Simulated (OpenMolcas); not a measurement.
# A workflow on PO (Phosphorus monoxide)

We compute a single-point energy (doublet PO, ROHF/ANO-R0), then the vertical excitations (doublet PO, CASSCF(5,5)/ANO-R1), then the excited states (doublet PO, CASPT2(5,5)/ANO-R1), then a single-point energy (singlet PO+, CASPT2(4,5)/ANO-R1) of OP. 

The calculation is run with OpenMolcas 26.06.

**1. The system as given**

The species is PO (2 atoms), meant as a doublet with charge 0. As SMILES, `O=[P]`. The coordinates come from a GFN2-xTB relaxation.

Bond lengths: O1–P2 1.455 Å.

**2. The energy at ROHF/ANO-R0 (sfX2C) (run 1)**

Input file coord.xyz:

```xyz
2

O      0.000000     0.000000     0.000000
P      0.000000     0.000000     1.455090
```

Input file step1.input:

```
&GATEWAY
 Coord = coord.xyz
 Basis = ANO-R0
 Group = NoSym

&SEWARD

&SCF
 UHF
 Spin = 2
 PrOrbitals = 0

&RASSCF
 FileOrb = $Project.UnaOrb
 Spin = 2
 Nactel = 1 0 0
 Inactive = 11
 Ras2 = 1
 OutOrbitals = Canonical
 OrbListing = Nothing
```

Run with:

```sh
$ export MOLCAS_MEM=1860
$ pymolcas step1.input > step1.log
```

Log:

```text
--- Start Module: gateway ---
[...]
--- Stop Module: gateway /rc=_RC_ALL_IS_WELL_ ---
[...]
      Basis functions           14
[...]
--- Start Module: scf ---
[...]
       Convergence after  37 Iterations
[...]
::    Total SCF energy                               -416.2452713220
[...]
      Total spin, S                                     0.6829691771
[...]
--- Stop Module: scf /rc=_RC_ALL_IS_WELL_ ---
[...]
--- Start Module: rasscf ---
[...]
      Number of active orbitals                  1
[...]
      Spin quantum number                      0.5
[...]
      Active orbitals                            1
[...]
      Number of CSFs                             1
[...]
      Number of root(s) required                 1
[...]
      Convergence after 15 iterations
[...]
      printout of CI-coefficients larger than  0.05 for root  1
      energy=    -416.235880
      conf/sym  1     Coeff  Weight
             1  u   1.00000 1.00000
      Natural orbitals and occupation numbers for root  1
      sym 1:   1.000000
      ************************************************************************************************************************
      *                                                    Final results                                                     *
[...]
::    RASSCF root number  1 Total energy:   -416.23588021
[...]
      Total electronic charge=   23.000000
      Total            charge=   -0.000000
[...]
      Dipole Moment (debye):
      Origin of the operator (angstrom)=    0.0000    0.0000    0.9596
                   X= -3.2460E-13               Y= -2.2366E-13               Z=  2.1325E-01           Total=  2.1325E-01
      Quadrupole Moment (debye*angstrom):
[...]
--- Stop Module: rasscf /rc=_RC_ALL_IS_WELL_ ---
[...]
```

It took 3.6 s on 1 thread of Arm Neoverse V1, shared host; peak memory 0.37 GiB.

**3. The vertical excitations at CASSCF(5,5)/ANO-R1 (sfX2C, RICD fitting, 3 states averaged) (run 2)**

coord.xyz is that of step 2.

Input file step2.inp:

```
&GATEWAY
 COORD=coord.xyz
 BASIS=ANO-R0
 GROUP=NoSym

&SEWARD

&RASSCF
 FILEORB=$CurrDir/step1.RasOrb
 ALTER=2
 1 8 10
 1 9 11
 SPIN=2
 NACTEL=5 0 0
 INACTIVE=9
 RAS2=5
 CIROOT=3 3 1
 ORBLISTING=Nothing
>>> COPY $Project.RunFile RUNFIL1
>>> COPY $Project.RasOrb INPORB

&GATEWAY
 COORD=coord.xyz
 BASIS=ANO-R1
 GROUP=NoSym
 RICD

&SEWARD
>>> COPY $Project.RunFile RUNFIL2

&EXPBAS

&RASSCF
 FILEORB=$Project.ExpOrb
 SPIN=2
 NACTEL=5 0 0
 INACTIVE=9
 RAS2=5
 CIROOT=3 3 1
 ORBLISTING=Nothing
```

Run with:

```sh
$ export MOLCAS_MEM=1860
$ pymolcas step2.inp > step2.log
```

Log:

```text
--- Start Module: gateway ---
[...]
      Basis functions           14
[...]
      Number of active orbitals                  5
[...]
      Spin quantum number                      0.5
[...]
      Active orbitals                            5
[...]
      Number of CSFs                            75
[...]
      Number of root(s) required                 3
[...]
      Convergence after 11 iterations
[...]
      Natural orbitals and occupation numbers for root  1
      sym 1:   1.968579   1.872098   0.127844   1.000000   0.031479
      Natural orbitals and occupation numbers for root  2
      sym 1:   1.967491   1.977307   1.017111   0.005083   0.033009
      Natural orbitals and occupation numbers for root  3
      sym 1:   1.978622   1.002865   0.997134   1.000000   0.021379
      ************************************************************************************************************************
      *                                                    Final results                                                     *
[...]
::    RASSCF root number  1 Total energy:   -416.32213835
::    RASSCF root number  2 Total energy:   -416.27170597
::    RASSCF root number  3 Total energy:   -416.12274641
[...]
      Basis functions           32
[...]
      Convergence after 15 iterations
[...]
      Natural orbitals and occupation numbers for root  1
      sym 1:   1.977950   1.926265   0.073551   1.000000   0.022233
      Natural orbitals and occupation numbers for root  2
      sym 1:   1.979108   1.986347   1.008120   0.005241   0.021184
      Natural orbitals and occupation numbers for root  3
      sym 1:   1.987155   1.008171   0.991827   1.000000   0.012847
[...]
::    RASSCF root number  1 Total energy:   -416.51447989
::    RASSCF root number  2 Total energy:   -416.47527011
::    RASSCF root number  3 Total energy:   -416.31433029
[...]
```

Run time: 6.3 s. Hardware: 1 thread of Arm Neoverse V1, shared host; peak memory 0.37 GiB.

Run 3 isn't shown in full; the table further down has it.

**4. The singlet cation: a single-point energy at CASPT2(4,5)/ANO-R1 (sfX2C, RICD fitting, ipea shift 0.25 Eh, pt2 variant SS) (run 4)**

Input file step4.input:

```
* OP CASPT2

&GATEWAY
 COORD
 2
 angstrom
 O        0.000000       0.000000       0.000000
 P        0.000000       0.000000       1.455090
 BASIS=ANO-R1
 GROUP=NoSym
 RICD

&SEWARD

&RASSCF
 FILEORB=$CurrDir/step2.RasOrb
 SPIN=1
 NACTEL=4 0 0
 INACTIVE=9
 RAS2=5
 ORBLISTING=Nothing

&CASPT2
 IMAGINARY=0.2

&RASSI
 NROFJOBIPHS=1 all
 IPHNAMES
 JOBMIX
 EJOB
```

Run with:

```sh
$ export MOLCAS_MEM=1860
$ pymolcas step4.input > step4.log
```

Log:

```text
--- Start Module: gateway ---
[...]
--- Stop Module: gateway /rc=_RC_ALL_IS_WELL_ ---
[...]
      Basis functions           32
[...]
      Number of active orbitals                  5
[...]
      Spin quantum number                      0.0
[...]
      Active orbitals                            5
[...]
      Number of CSFs                            50
[...]
      Number of root(s) required                 1
[...]
      Convergence after 17 iterations
[...]
      printout of CI-coefficients larger than  0.05 for root  1
      energy=    -416.236629
      conf/sym  11111     Coeff  Weight
             1  22000  -0.97768 0.95586
             8  20200   0.15957 0.02546
            17  udu0d   0.08307 0.00690
            25  02002   0.06736 0.00454
            27  uud0d   0.07745 0.00600
      Natural orbitals and occupation numbers for root  1
      sym 1:   1.976118   1.934549   0.065212   0.000615   0.023506
      ************************************************************************************************************************
      *                                                    Final results                                                     *
[...]
::    RASSCF root number  1 Total energy:   -416.23662881
[...]
      Total electronic charge=   22.000000
      Total            charge=    1.000000
[...]
--- Start Module: caspt2 ---
[...]
      E2 (Variational):          -0.2101285667
      Total energy:            -416.4467573773
[...]
      Reference weight:           0.92540
[...]
::    CASPT2 Root  1     Total energy:   -416.44675738
[...]
::    RASSI State    1     Total energy:    -416.44675737733229
[...]
  SPIN-FREE ENERGIES:
  (Shifted by EMIN (a.u.) =       -416.4467573773)
 SF State       Relative EMIN(au)   Rel lowest level(eV)    D:o, cm**(-1)      Abs_M
     1             0.0000000000        0.0000000000              0.0000         0.0
[...]
```

It took 3.3 s on 1 thread of Arm Neoverse V1, shared host; peak memory 0.083 GiB.

**5. All runs side by side**

| run | level | integral approximation | task | partner | energy (Eh) | dipole moment (D) of the reference | wall time |
| --- | --- | --- | --- | --- | --- | --- | --- |
| 1 | ROHF/ANO-R0 (sfX2C) | none | energy | base | -416.235880 | 0.21 | 3.6 s |
| 2 | CASSCF(5,5)/ANO-R1 (sfX2C, RICD fitting, 3 states averaged) | RICD | excited | base | – | – | 6.3 s |
| 3 | CASPT2(5,5)/ANO-R1 (sfX2C, RICD fitting, ipea shift 0.25 Eh, pt2 variant MS, 3 states averaged) | RICD | excited | base | – | – | 3.9 s |
| 4 | CASPT2(4,5)/ANO-R1 (sfX2C, RICD fitting, ipea shift 0.25 Eh, pt2 variant SS) | RICD | energy | cation | – | – | 3.3 s |

**6. What came out**

| quantity | value |
| --- | --- |
| run 1, ROHF/ANO-R0: total energy | -416.23588 Eh |
| run 1, ROHF/ANO-R0: dipole moment | 0.21 D |

**Reading.** In run 1 the basis is minimal, so the values are rough. All runs together took 17 s, the longest 6.3 s. 3 of the 4 runs ended normally but are set aside, since settings or state are in doubt.
